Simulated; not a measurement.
**HAl–C–P⁺, quintet in cc-pVDZ: errors against UCCSDT(Q)**

Geometry: that of the HAl–C–P, quartet, kept fixed.

```xyz
4

Al    0.0000    0.4003    1.1162
C     0.0000    0.1812   -0.7654
P     0.0000    0.2689   -2.4525
H     0.0000   -0.8504    2.1016
```

Basis cc-pVDZ. Only valence electrons are correlated (noble-gas cores frozen), which leaves 12 electrons in 44 orbitals. R marks a restricted (for open shells ROHF) determinant, U an unrestricted one.

Full CI isn't at hand for all of this; UCCSDT(Q) serves as the reference, and is uncertain by about the last step of the cluster series. The frozen core follows each run's orbitals, which can shift R against U totals by a few meV.

For open shells CISD is restricted-active-space CI with the open shells as a complete middle space.

The UHF ⟨S²⟩ is 6.053, the T1 diagnostic (RCCSD) is 0.0404 and the largest doubles amplitude (RCCSD) is 0.066. The T1 diagnostic (UCCSD) is 0.0330.

```tsv
level	E − E(RHF) (eV)
UHF	-0.3285
RMP2	-5.5604
UMP2	-5.5126
RCCSD	-6.7500
UCCSD	-6.7573
RCCSD(T)	-6.9752
UCCSD(T)	-6.9750
```

Q: Estimate how far UCCSDT(Q) in cc-pVDZ lies from RCCSD(T). The table doesn't fix it; the size of (T) and the diagnostics are the guide.

A: UCCSDT(Q) in cc-pVDZ lies 7.6 kJ/mol below RCCSD(T), which is 35 % of the (T) step (-21.7 kJ/mol). T1 is raised, and the rest is a large part of (T). The miss exceeds 1 kcal/mol.

The other levels:

```csv
level,E − E(UCCSDT(Q)) (kJ/mol),share of correlation (%),wall time
CISD,86.3,87.32,20 s
BCCD(T),7.4,98.92,10 s
RCCSDT,2.1,99.70,–
UCCSDT,1.9,99.72,–
RCCSDT(Q),0.2,99.98,2.2 min
```

The correlation energy at UCCSDT(Q), counted from RHF, is -7.054 eV. That run took 2.2 min on 1 thread of Arm Neoverse V2, shared host.

Times hold each run's SCF and search for its determinant on a shared host, so for small cases they say little of a method's own cost; they ran on 1 thread of Arm Neoverse V2.
